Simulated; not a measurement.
Species: CF$_{2}$, charge 0, multiplicity 3. This is an excited triplet: at this geometry the singlet lies 2.05 eV lower at RI-MP2/CBS(aug-cc-pVTZ,aug-cc-pVQZ)+[CCSD(T)-MP2]/aug-cc-pVTZ. 
Structure (B3LYP-D3(BJ)/def2-TZVP minimum search):
SMILES: F[C]F
```xyz
3

F     -1.1297    -0.2200     0.0141
C     -0.0234     0.4961     0.0204
F      1.1453    -0.1107    -0.0277
```
Charge 0, spin multiplicity 3.

Task: Give the harmonic wavenumbers at B3LYP-D3(BJ)/def2-TZVP (finite differences of forces, unscaled).

Result: 511, 1135, 1299 cm⁻¹. Zero-point energy 4.2 kcal/mol.

Task: From these and the geometry, give the ideal-gas thermochemistry at 298.15 K and 1 atm (rigid rotor, harmonic oscillator).

Result: Point group C2v, rotational symmetry number 2. Rotational constants 126.1, 10.25, 9.481 GHz. S(trans) 37.65, S(rot) 19.42, S(vib) 0.71, S(elec, spin only) 2.18, S 60.0 cal/(mol K). H(298) - H(0) 2.53 kcal/mol; G - E(el) -11.1 kcal/mol.
